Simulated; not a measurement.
C3H7NS can be A, `CNC(C)=S`, or B, `C/N=C(\C)S`.

Gas-phase electronic energies from the program, PBE0-D4/def2-TZVP geometries. CBS: MP2 limit from def2 TZ/QZ plus the TZ coupled-cluster correction, frozen cores. Functionals use def2-TZVPP. B3LYP here is the variant with VWN-RPA as its local correlation; programs differ in this. One conformer a species, not always the lowest.

Problem. Which is lower in electronic energy at CCSD(T)/CBS, and by how much? (Best estimate.)

Solution. The calculation gave: A, by 11.0 kcal/mol.

Problem. Give E(B) − E(A) in kcal/mol with B3LYP-D4, ωB97M-V, CCSD/def2-TZVPP, MP2/def2-TZVPP, B3LYP, r2SCAN-D4, PBE0-D4. (An estimate is asked.)

Solution. Computed: B3LYP-D4 11.9, ωB97M-V 11.5, CCSD/def2-TZVPP 10.1, MP2/def2-TZVPP 11.2, B3LYP 11.9, r2SCAN-D4 12.4, PBE0-D4 12.5. None reverses the order clearly.

Largest T1 diagnostic: 0.015.

In def2-TZVPP, CCSD(T) changes the Hartree–Fock value by −1.8 kcal/mol (the triples alone add +0.1 kcal/mol) and MP2 changes it by −0.8 kcal/mol.

Wall times of runs on species here (12 atoms): PBE0-D4/def2-TZVPP single point (2 runs), 3.1 to 3.3 s each; CCSD(T)/def2-TZVPP single point (2 runs), 3 to 3.3 min each. They ran on 4 threads of Arm Neoverse V1. The hosts were shared with other jobs. The program was a development build.
